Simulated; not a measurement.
Breaking a bond: NH, singlet (an excited spin state: the ground state is a triplet).

- RKS-PBE = restricted PBE/cc-pVTZ
- RKS-PBE0 = restricted PBE0/cc-pVTZ run with an electronic-structure code
- FCI = full CI/cc-pVTZ, frozen core

Energies relative to the lowest point of each curve between 0.85 and 1.22 Å, where full CI is lowest, in mEh; the last columns give the error against full CI:

| R / Å | RKS-PBE | RKS-PBE0 | FCI | RKS-PBE − FCI | RKS-PBE0 − FCI |
|---|---|---|---|---|---|
| 0.73 | 144.4 | 140.1 | 138.8 | 5.5 | 1.2 |
| 0.80 | 73.0 | 69.4 | 68.5 | 4.5 | 1.0 |
| 0.85 | 41.1 | 38.2 | 37.5 | 3.6 | 0.7 |
| 0.89 | 23.8 | 21.5 | 20.9 | 2.8 | 0.5 |
| 0.93 | 12.1 | 10.4 | 10.0 | 2.0 | 0.3 |
| 0.97 | 4.8 | 3.7 | 3.5 | 1.2 | 0.2 |
| 0.99 | 2.5 | 1.7 | 1.6 | 0.8 | 0.1 |
| 1.03 | 0.1 | 0.0 | 0.0 | 0.1 | 0.0 |
| 1.07 | 0.0 | 0.6 | 0.7 | -0.7 | -0.1 |
| 1.11 | 1.8 | 3.1 | 3.2 | -1.4 | -0.1 |
| 1.14 | 4.1 | 6.0 | 6.0 | -1.9 | -0.1 |
| 1.22 | 13.0 | 16.4 | 16.2 | -3.2 | 0.2 |
| 1.29 | 23.0 | 27.7 | 27.0 | -4.0 | 0.7 |
| 1.39 | 39.1 | 45.6 | 43.8 | -4.8 | 1.8 |
| 1.50 | 57.5 | 66.1 | 62.4 | -4.9 | 3.7 |
| 1.62 | 77.1 | 87.9 | 81.1 | -4.0 | 6.7 |
| 1.82 | 107.1 | 121.3 | 107.3 | -0.2 | 14.0 |
| 1.99 | 129.1 | 146.0 | 124.0 | 5.1 | 22.1 |
| 2.26 | 157.4 | 178.4 | 141.1 | 16.4 | 37.4 |
| 2.55 | 179.9 | 204.9 | 150.4 | 29.5 | 54.5 |
| 2.97 | 201.4 | 231.3 | 155.5 | 45.9 | 75.8 |
| 3.45 | 215.5 | 249.9 | 157.1 | 58.4 | 92.8 |

RKS-PBE is furthest from FCI at 3.45 (58.4 mEh, above); its mean absolute error over the points is 9.1 mEh.

RKS-PBE0 is furthest from FCI at 3.45 (92.8 mEh, above); its mean absolute error over the points is 14.3 mEh.

The restricted form behind RKS-PBE, RKS-PBE0 keeps the bonding electrons paired and can't separate into open-shell fragments. Also computed but left out beside FCI, since their determinant holds another spin at the minimum (<S²> over 0.7 above the pure value): UHF, UMP2, UCCSD, UCCSD(T), UKS-BLYP, UKS-PBE0, UKS-PBE, UKS-B3LYP/6-31G*, UHF/STO-3G, UKS-LDA (SVWN5)/6-31G*, UHF/3-21G.
